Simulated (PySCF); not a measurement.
**BH3O− (SMILES [BH2-]O): UCCSDT/STO-3G**

Aim: the vertical doublet–quartet gap of BH3O− at UCCSDT/STO-3G, from 2 runs. The job is set up through a Python script.

The calculation is run with PySCF 2.14.0.

8 further runs of the same task are left out: 8 set aside as unsound or not needed.

## Step 1: The structure to begin with

BH3O−: 5 atoms, total charge -1, spin state doublet. SMILES: `[BH2-]O`. The shape is that of a GFN2-xTB optimisation.

Bond lengths: B1–O2 1.527 Å, B1–H3 1.267 Å, B1–H4 1.267 Å, O2–H5 0.963 Å. Angles: B1–O2–H5 108.2°, O2–B1–H3 111.7°, O2–B1–H4 111.8°, H3–B1–H4 109.5°.

## Step 2: The energy at UCCSDT/STO-3G

Input file job.py:

```python
from pyscf import gto, cc

mol = gto.Mole()
mol.atom = '''
B     -1.055507    -0.442574     0.340755
O      0.482107     1.993037     0.529539
H      0.063646    -2.281523     1.389024
H     -1.555925    -1.001801    -1.932547
H      2.065679     1.732860    -0.326790
'''
mol.charge = -1
mol.max_memory = 1860
mol.spin = 1
mol.unit = 'bohr'
mol.basis = 'sto-3g'
mol.verbose = 3
mol.build()

hf = mol.UHF()
hf.conv_tol = 1e-10
hf.kernel()
if not hf.converged:
    hf = hf.newton().run(hf.mo_coeff, hf.mo_occ)

mycc = cc.CCSDT(hf, frozen=2)
mycc.kernel()
e_tot = mycc.e_tot
print(f'total energy: {e_tot:.8f} hartree')
```

Launch:

```
$ OMP_NUM_THREADS=1 python job.py
```

Log:

```text
converged SCF energy = -99.7346518021907  <S^2> = 0.75599067  2S+1 = 2.0059817
_make_eris_incore_UCCSDT

WARN: A large `blksize_v_aaa` is being used, which may cause large memory consumption
      for storing contraction intermediates. If memory is sufficient, consider using
      `pyscf.cc.uccsdt_highm.UCCSDT` instead.

WARN: A large `blksize_v_aab` is being used, which may cause large memory consumption
      for storing contraction intermediates. If memory is sufficient, consider using
      `pyscf.cc.uccsdt_highm.UCCSDT` instead.

UCCSDT converged
E(UCCSDT) = -99.82310550865436   E_corr = -0.08845370646366472
E_corr(same-spin) = -0.00564349044749006
E_corr(oppo-spin) = -0.0828102160161747
total energy: -99.82310551 hartree
```

Wall time 1.1 s (1 thread of Intel Xeon 6975P-C (Granite Rapids), shared host); peak memory 0.11 GiB.

## Step 3: The quartet at the same level

Input file input.py:

```python
from pyscf import gto, cc

molecule = gto.M(
    atom=[
    ('B', (-0.558550, -0.234200, 0.180320)),
    ('O', (0.255120, 1.054670, 0.280220)),
    ('H', (0.033680, -1.207330, 0.735040)),
    ('H', (-0.823360, -0.530130, -1.022660)),
    ('H', (1.093110, 0.916990, -0.172930)),
],
    charge=-1,
    spin=3,
    max_memory=1860,
    basis='sto-3g',
    verbose=4,
)

calc0 = molecule.UHF()
calc0.conv_tol = 1e-10
calc0.kernel()
if not calc0.converged:
    calc0 = calc0.newton().run(calc0.mo_coeff, calc0.mo_occ)

mycc = cc.CCSDT(calc0, frozen=2)
mycc.kernel()
etot = mycc.e_tot
print('E(%s) = %.9f' % ('CCSDT', etot))
```

Launch:

```
$ OMP_NUM_THREADS=1 python input.py
```

Log:

```text
PySCF version 2.14.0

[... 40 lines left out ...]
WARN: HOMO 0.41438808251964 >= LUMO -0.258656167605382
[... 5 lines left out ...]
WARN: HOMO 0.619827697371712 >= LUMO 0.498519477939412
[... 5 lines left out ...]
WARN: HOMO 0.469694614564238 >= LUMO 0.461027869347314
[... 62 lines left out ...]
converged SCF energy = -99.3781281088135  <S^2> = 3.7534481  2S+1 = 4.0017237
[... 17 lines left out ...]
WARN: A large `blksize_v_aaa` is being used, which may cause large memory consumption
[... 3 lines left out ...]
WARN: A large `blksize_v_aab` is being used, which may cause large memory consumption
[... 10 lines left out ...]
Init t2, MP2 energy = -0.046046623097312
[... 21 lines left out ...]
UCCSDT converged
[... 3 lines left out ...]
E(CCSDT) = -99.448513552
```

Run time: 1 s. Hardware: 1 thread of Intel Xeon 6975P-C (Granite Rapids), shared host; peak memory 0.12 GiB.

## Step 4: Outcome

At UCCSDT/STO-3G, 2 core orbitals frozen:

```
                                                           quantity         value
                                              doublet: total energy  -99.82311 Eh
doublet: HOMO energy (Hartree–Fock orbitals) (highest over α and β)       2.84 eV
 doublet: LUMO energy (Hartree–Fock orbitals) (lowest over α and β)      19.16 eV
               doublet: correlation energy (2 core orbitals frozen)     -88.5 mEh
                         doublet: ⟨S²⟩ of the reference determinant         0.756
                                             doublet: T1 diagnostic         0.007
                                              quartet: total energy  -99.44851 Eh
quartet: HOMO energy (Hartree–Fock orbitals) (highest over α and β)      10.61 eV
 quartet: LUMO energy (Hartree–Fock orbitals) (lowest over α and β)      16.81 eV
               quartet: correlation energy (2 core orbitals frozen)     -70.4 mEh
                         quartet: ⟨S²⟩ of the reference determinant         3.753
                                             quartet: T1 diagnostic         0.018
                   vertical energy of the quartet above the doublet     10.193 eV
```

In words: At this shape the quartet lies 10.19 eV (983 kJ/mol) above the doublet. For an anion a state so high probably lies above electron detachment. In a minimal basis such a difference can be off by several eV, whatever the method. The HOMO (doublet) lies at positive energy, 2.84 eV: the electron is unbound at this level or held by a compact basis; values depend on the basis. Mulliken charges (quartet) of the mean-field density run from -0.26 on H5 to -0.11 on O2. The HOMO (quartet) lies at positive energy, 10.61 eV: the electron is unbound at this level or held by a compact basis; values depend on the basis.
